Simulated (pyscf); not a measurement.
## Routes from H₂Al–PH₂

Candidate steps break at most two bonds and form at most two. Each was searched with GFN2-xTB (tblite) first. Structures and frequencies: ωB97X-D3(BJ)/def2-SVP in PySCF. MP2 and CC: frozen core, UHF for open shells. ΔMP2 is the change of the MP2 total energy from the triple- to the quadruple-zeta basis. Energies: CCSD(T)/def2-TZVPP + ΔMP2(QZVPP), kcal/mol, from the reactant's lowest minimum found, singlet surface.

| products | type | ΔE‡ | ΔE | ΔG‡ 298 K | ΔG‡ 900 K | ν‡ (cm⁻¹) |
|---|---|---|---|---|---|---|
| PH₃ + AlH [singlet] | 1,1-elimination | 56.3 | +37.8 | 55.1 | 56.0 | 1104i |
| H₂Al–PH₂ | concerted two-bond exchange | 72.0 | 0.0 | 70.2 | 71.1 | 1065i |

Row 1: On the product side the descent ends in an adduct with a Al–P contact, 11.2 kcal/mol under the separated species and 30.0 kcal/mol under the saddle at ωB97X-D3(BJ)/def2-TZVP. 

Candidates for which no direct saddle was found, with how the search ended (this doesn't prove that none exists):
- HAl=PH + H₂: saddle found joins the same species on both sides
- Al–PH₂ + H₂: saddle found joins the same species on both sides

Plain bond fissions and candidates not yet searched are not listed, and one of them may be faster. Each barrier is that of the saddle found; lower ones may exist. 2 of the closed-shell references are unstable towards spin polarisation; treat their single-reference values with care. The CCSD(T) − MP2 part came from the unnamed code, without density fitting, on the same reference.
